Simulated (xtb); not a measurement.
xtb was given this input:
```
$ xtb mol.xyz --gfn 0 --chrg 2 --uhf 0 --json

# file mol.xyz
4

C     -0.00000000    -0.00000000    -0.59686216
C      0.00000000     0.00000000     0.59686216
H      0.00000000     0.00000000     1.64657465
H     -0.00000000    -0.00000000    -1.64657465
```

Problem. What does this run give for the HOMO-LUMO gap, total energy, partial charges in atom order?

Solution. 
The HOMO-LUMO gap comes out as 0.00 eV, because the acetylene dication has two electrons left in a degenerate pair of π orbitals, and the run puts one in each. This fractional filling is not a proper singlet state, and the geometry is not relaxed for the dication. The total energy comes out as -1.1306 Eh and the partial charges in atom order is C1 0.46, C2 0.46, H3 0.54, H4 0.54.
